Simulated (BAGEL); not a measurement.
**FCI/STO-3G (density fitting with qzvpp-jkfit) run of SiH4S (Si(SH)H3)**

What is the vertical electron affinity of SiH4S (Si(SH)H3) at FCI/STO-3G (density fitting with qzvpp-jkfit)? 

The calculation is run with BAGEL 1.2.2.

**1. The molecule**

SiH4S: 6 atoms, total charge 0, spin state singlet. As SMILES, `[H][Si]([H])([H])S`. Geometry: relaxed at GFN2-xTB.

Bond lengths: Si1–S2 2.147 Å, S2–H3 1.325 Å, Si1–H4 1.452 Å, Si1–H5 1.457 Å, Si1–H6 1.458 Å. Angles: Si1–S2–H3 97.0°, S2–Si1–H4 103.2°, S2–Si1–H5 107.7°, S2–Si1–H6 107.7°, H4–Si1–H5 113.2°, H4–Si1–H6 113.1°, H5–Si1–H6 111.3°.

**2. A single-point energy at FCI/STO-3G (density fitting with qzvpp-jkfit)**

The input, job.json:

```json
{ "bagel": [

{
  "title": "molecule",
  "basis": "sto-3g",
  "df_basis": "qzvpp-jkfit",
  "angstrom": true,
  "geometry": [
    { "atom": "Si", "xyz": [    0.201210,   -0.014540,   -0.544580 ] },
    { "atom": "S", "xyz": [    0.253720,    0.019820,    1.601470 ] },
    { "atom": "H", "xyz": [   -1.056810,    0.059910,    1.795240 ] },
    { "atom": "H", "xyz": [    1.606010,   -0.020690,   -0.909950 ] },
    { "atom": "H", "xyz": [   -0.503230,    1.180600,   -0.990160 ] },
    { "atom": "H", "xyz": [   -0.500900,   -1.225100,   -0.952020 ] }
  ]
},
{
  "title": "hf"
},
{
  "title": "fci",
  "nstate": 1,
  "ncore": 10
}

]}
```

Run with:

```sh
$ BAGEL_NUM_THREADS=1 BAGEL job.json > job.out
```

The program printed:

```text
* using 1 threads per process

  ===============================================================
  ===============================================================

  *** Geometry ***

  { "atom" : "Si", "xyz" : [      0.380232,     -0.027477,     -1.029107 ] },
  { "atom" : "S", "xyz" : [      0.479461,      0.037454,      3.026340 ] },
  { "atom" : "H", "xyz" : [     -1.997081,      0.113213,      3.392512 ] },
  { "atom" : "H", "xyz" : [      3.034919,     -0.039098,     -1.719556 ] },
  { "atom" : "H", "xyz" : [     -0.950967,      2.231011,     -1.871131 ] },
  { "atom" : "H", "xyz" : [     -0.946564,     -2.315103,     -1.799057 ] },

  Number of auxiliary basis functions:      328

  Since a DF basis is specified, we compute 2- and 3-index integrals:
    o Being stored without compression. Storage requirement is 0.001 GB

  Number of basis functions:       22
  Number of electrons      :       34

    * METHOD: MOLECULE                             0.11

  *** RHF ***

  === Nuclear Repulsion ===
    89.5275041024

      * DIIS with orbital gradients will be used.

  === RHF iteration (sto-3g) ===
      0       -681.07784413          0.01194171           0.01
      1       -681.11212210          0.00179531           0.01
      2       -681.11291048          0.00038405           0.01
      3       -681.11296321          0.00004232           0.01
      4       -681.11296390          0.00000787           0.01
      5       -681.11296393          0.00000069           0.01
      6       -681.11296393          0.00000010           0.01
      7       -681.11296393          0.00000002           0.01
      8       -681.11296393          0.00000000           0.01
    * SCF iteration converged.

    * Permanent dipole moment:
           (    0.282658,    -0.000520,     0.532515) a.u.

    * METHOD: HF                                   0.16

  ---------------------------
        FCI calculation
  ---------------------------

  Performs exactly the same way as Knowles & Handy 1984 CPL

  o alpha-beta strings
      length:          1584
  o size of the space
      determinant space:  627264
      spin-adapted space: 169884

  o single displacement lists (alpha)
      length:         33264
  o single displacement lists (beta)
      length:         33264

     guess   0:   closed 1111111.....         open ............

  === FCI iteration ===

      0  0      -681.11296393     4.45e-04      1.51
      1  0      -681.19686403     1.58e-04      1.51
      2  0      -681.20363737     5.37e-05      1.46
      3  0      -681.20430659     1.71e-05      1.43
      4  0      -681.20436973     5.42e-06      1.48
      5  0      -681.20437547     1.96e-06      1.50
      6  0      -681.20437621     7.00e-07      1.56
      7  0      -681.20437630     2.51e-07      1.51
      8  0      -681.20437631     8.85e-08      1.47
      9  0      -681.20437631     3.21e-08      1.49
     10  0      -681.20437631     1.22e-08      1.46
     11  0      -681.20437631     4.58e-09      1.52
     12  0      -681.20437631     1.54e-09      1.57
     13  0      -681.20437631     5.26e-10      1.53
     14  0      -681.20437631     1.95e-10      1.55
     15  0 *    -681.20437631     7.29e-11      1.40

     * ci vector, state   0, <S^2> = 0.0000
       2222222.....    -0.9651720561
       22222.22....     0.0794563902
       222.222...2.     0.0588696856
       2222.22..2..     0.0580447440

    * METHOD: FCI                                 24.52

  ===============================================================
```

It took 25 s on 1 thread of Arm Neoverse N1, shared host; peak memory 0.94 GiB.

**3. The doublet anion, same level**

The input, fci.json:

```json
{ "bagel": [

{
  "title": "molecule",
  "basis": "sto-3g",
  "df_basis": "qzvpp-jkfit",
  "angstrom": true,
  "geometry": [
    { "atom": "Si", "xyz": [    0.201210,   -0.014540,   -0.544580 ] },
    { "atom": "S", "xyz": [    0.253720,    0.019820,    1.601470 ] },
    { "atom": "H", "xyz": [   -1.056810,    0.059910,    1.795240 ] },
    { "atom": "H", "xyz": [    1.606010,   -0.020690,   -0.909950 ] },
    { "atom": "H", "xyz": [   -0.503230,    1.180600,   -0.990160 ] },
    { "atom": "H", "xyz": [   -0.500900,   -1.225100,   -0.952020 ] }
  ]
},
{
  "title": "hf"
},
{
  "title": "fci",
  "nstate": 1,
  "charge": -1,
  "ncore": 10,
  "nspin": 1
}

]}
```

Run with:

```sh
$ BAGEL_NUM_THREADS=1 BAGEL fci.json > fci.out
```

The program printed:

```text
* using 1 threads per process

  ===============================================================
  ===============================================================

  *** Geometry ***

  { "atom" : "Si", "xyz" : [      0.380232,     -0.027477,     -1.029107 ] },
  { "atom" : "S", "xyz" : [      0.479461,      0.037454,      3.026340 ] },
  { "atom" : "H", "xyz" : [     -1.997081,      0.113213,      3.392512 ] },
  { "atom" : "H", "xyz" : [      3.034919,     -0.039098,     -1.719556 ] },
  { "atom" : "H", "xyz" : [     -0.950967,      2.231011,     -1.871131 ] },
  { "atom" : "H", "xyz" : [     -0.946564,     -2.315103,     -1.799057 ] },

  Number of auxiliary basis functions:      328

  Since a DF basis is specified, we compute 2- and 3-index integrals:
    o Being stored without compression. Storage requirement is 0.001 GB

  Number of basis functions:       22
  Number of electrons      :       34

    * METHOD: MOLECULE                             0.11

  *** RHF ***

  === Nuclear Repulsion ===
    89.5275041024

      * DIIS with orbital gradients will be used.

  === RHF iteration (sto-3g) ===
      0       -681.07784413          0.01194171           0.01
      1       -681.11212210          0.00179531           0.01
      2       -681.11291048          0.00038405           0.01
      3       -681.11296321          0.00004232           0.01
      4       -681.11296390          0.00000787           0.01
      5       -681.11296393          0.00000069           0.01
      6       -681.11296393          0.00000010           0.01
      7       -681.11296393          0.00000002           0.01
      8       -681.11296393          0.00000000           0.01
    * SCF iteration converged.

    * Permanent dipole moment:
           (    0.282658,    -0.000520,     0.532515) a.u.

    * METHOD: HF                                   0.16

  ---------------------------
        FCI calculation
  ---------------------------

  Performs exactly the same way as Knowles & Handy 1984 CPL

  o alpha-beta strings
      length:          1287
  o size of the space
      determinant space:  392040
      spin-adapted space: 188760

  o single displacement lists (alpha)
      length:         19800
  o single displacement lists (beta)
      length:         33264

     guess   0:   closed 1111111.....         open .......1....

  === FCI iteration ===

      0  0      -680.70091696     5.69e-04      0.89
      1  0      -680.78887077     2.07e-04      0.86
      2  0      -680.79716353     6.19e-05      0.90
      3  0      -680.79777766     1.89e-05      0.87
      4  0      -680.79783492     7.89e-06      0.90
      5  0      -680.79784569     3.03e-06      0.90
      6  0      -680.79784733     1.46e-06      0.90
      7  0      -680.79784779     9.95e-07      0.88
      8  0      -680.79784801     6.33e-07      0.89
      9  0      -680.79784807     3.11e-07      0.86
     10  0      -680.79784808     1.32e-07      0.88
     11  0      -680.79784808     5.46e-08      0.91
     12  0      -680.79784809     2.48e-08      0.87
     13  0      -680.79784809     1.33e-08      0.86
     14  0      -680.79784809     6.65e-09      0.90
     15  0      -680.79784809     3.16e-09      0.90
     16  0      -680.79784809     1.74e-09      0.93
     17  0      -680.79784809     1.12e-09      0.91
     18  0      -680.79784809     6.18e-10      0.94
     19  0      -680.79784809     2.85e-10      0.92
    ** throwing out 1 trial vectors **
     20  0      -680.79784809     1.23e-10      0.92
    ** throwing out 1 trial vectors **
     21  0 *    -680.79784809     4.76e-11      0.82

     * ci vector, state   0, <S^2> = 0.7500
       2222222a....     0.9604132242
       222a222a..b.    -0.0552671600
       2222.22a.2..     0.0552448267
       2222a22a...b     0.0538102415
       222.222a..2.     0.0509355460

    * METHOD: FCI                                 19.94

  ===============================================================
```

Run time: 20 s. Hardware: 1 thread of Arm Neoverse N1, shared host; peak memory 0.64 GiB.

**4. Results**

Level: FCI/STO-3G (density fitting with qzvpp-jkfit), 10 core orbitals frozen.

| quantity | value |
| --- | --- |
| singlet SiH4S: total energy | -681.20438 Eh |
| doublet anion: total energy | -680.79785 Eh |
| vertical electron affinity (to the doublet anion) | -11.062 eV |

In words: The anion lies 11.06 eV (1067 kJ/mol) above the neutral: the electron isn't bound at this level, and such a value depends on the basis. Without diffuse functions anions come out too high. In a minimal basis such a difference can be off by several eV, whatever the method.
